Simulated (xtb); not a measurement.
xtb input (GFN1-xTB):

```bash
xtb mol.xyz --gfn 1 --sp --chrg 0 --uhf 0
```
mol.xyz:
```
2

Li    -0.00000000    -0.00000000    -1.17116215
F      0.00000000     0.00000000     0.39038738
```

End of the output:

```
         :::::::::::::::::::::::::::::::::::::::::::::::::::::
         ::                     SUMMARY                     ::
         :::::::::::::::::::::::::::::::::::::::::::::::::::::
         :: total energy              -5.521109980114 Eh    ::
         :: gradient norm              0.015128115599 Eh/a0 ::
         :: HOMO-LUMO gap              4.409081901355 eV    ::
         ::.................................................::
         :: SCC energy                -5.529997738529 Eh    ::
         :: -> electrostatic           0.064357194719 Eh    ::
         :: repulsion energy           0.008969745828 Eh    ::
         :: dispersion energy         -0.000081987413 Eh    ::
         :: halogen bond corr.         0.000000000000 Eh    ::
         :: add. restraining           0.000000000000 Eh    ::
         :: total charge               0.000000000000 e     ::
         :::::::::::::::::::::::::::::::::::::::::::::::::::::

           -------------------------------------------------
          |                Property Printout                |
           -------------------------------------------------

    * Orbital Energies and Occupations

         #    Occupation            Energy/Eh            Energy/eV
      -------------------------------------------------------------
         1        2.0000           -0.7048051             -19.1787
         2        2.0000           -0.4273147             -11.6278
         3        2.0000           -0.4273147             -11.6278
         4        2.0000           -0.4237417             -11.5306 (HOMO)
         5                         -0.2617110              -7.1215 (LUMO)
         6                         -0.1637055              -4.4547
         7                         -0.1637055              -4.4547
         8                         -0.0251893              -0.6854
      -------------------------------------------------------------
                  HL-Gap            0.1620308 Eh            4.4091 eV
             Fermi-level           -0.3427263 Eh           -9.3261 eV

  Mulliken/CM5 charges         n(s)   n(p)   n(d)
     1Li    0.55063  0.69594   0.108  0.342  0.000
     2F    -0.55063 -0.69594   1.828  5.722  0.000

Wiberg/Mayer (AO) data.
largest (>0.10) Wiberg bond orders for each atom

 ---------------------------------------------------------------------------
     #   Z sym  total        # sym  WBO       # sym  WBO       # sym  WBO
 ---------------------------------------------------------------------------
     1   3 Li   0.836 --     2 F    0.836
     2   9 F    0.836 --     1 Li   0.836
 ---------------------------------------------------------------------------

Topologies differ in total number of bonds
Writing topology from bond orders to xtbtopo.mol

 dipole moment from electron density (au)
     X       Y       Z
  -0.0000   0.0000  -2.2372  total (Debye):    5.686

           -------------------------------------------------
          | TOTAL ENERGY               -5.521109980114 Eh   |
          | GRADIENT NORM               0.015128115599 Eh/α |
Note: The following floating-point exceptions are signalling: IEEE_DENORMAL
normal termination of xtb
          | HOMO-LUMO GAP               4.409081901355 eV   |
           -------------------------------------------------

------------------------------------------------------------------------
------------------------------------------------------------------------
 total:
 SCF:
```
